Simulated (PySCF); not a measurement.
C3H8, triplet, at the geometry of the source list (a higher spin typed on purpose: for a closed-shell molecule this is an excited state) (in this run its highest filled SCF level lies above zero, so its values depend strongly on the basis, on diffuse functions most of all); PySCF with MP2/STO-3G.

Starting point, a job that works:

The PySCF input:
```python
from pyscf import gto, scf, mp

mol = gto.Mole()
mol.atom = '''
    C     1.12840000    0.51630000   -0.31860000
    C     0.13190000   -0.60600000   -0.05960000
    C    -1.22700000   -0.06370000    0.36310000
    H     2.09270000    0.11340000   -0.61920000
    H     0.76850000    1.17070000   -1.10960000
    H     1.27120000    1.11390000    0.57910000
    H     0.52000000   -1.26200000    0.72310000
    H     0.01720000   -1.20520000   -0.96590000
    H    -1.92660000   -0.87630000    0.54410000
    H    -1.13690000    0.52100000    1.27610000
    H    -1.63960000    0.57770000   -0.41260000
'''
mol.basis = 'sto-3g'
mol.spin = 2
mol.verbose = 4
mol.build()

mf = scf.UHF(mol)
mf.kernel()

pt = mp.MP2(mf)
pt.kernel()
print('E(MP2) = %.10f' % pt.e_tot)
```

It converges to -116.38848 Eh.

Edit:
```diff
 mol.spin = 2
+mol.charge = 1
 mol.build()
```

Task: Predict the outcome of the edited job.

Result: The charge was typed as 1. The program stops before any SCF cycle: `RuntimeError: Electron number 25 and spin 2 are not consistent`.

Edit:
```diff
 '''
-mol.basis = 'sto-3g'
+mol.basis = 'sot-3g'
 mol.spin = 2
```

Task: What happens when this is run?

Result: The basis name is misspelt as sot-3g. The program stops before any SCF cycle: `pyscf.lib.exceptions.BasisNotFoundError: sot-3g`.

Edit:
```diff
 mf = scf.UHF(mol)
-mf.kernel()
```

Task: What happens when this is run?

Result: The SCF wasn't run ahead of the correlated step. The program accepts it and gives the same energy as the correct input, -116.38848 Eh, so here the slip does no harm.

Edit:
```diff
-pt = mp.MP2(mf)
+pt = mp.MP2(mf, frozen=6)
 pt.kernel()
```

Task: What happens when this is run?

Result: frozen was given the number of core electrons, but PySCF counts orbitals, so valence orbitals are frozen along with the three carbon 1s cores. The run ends without an error, but with the wrong result: -116.32212 Eh against -116.38848 Eh for the correct input, which freezes nothing (41.64 kcal/mol). Signs: MP2 correlation energy -0.0927 Eh in place of -0.1591 Eh.
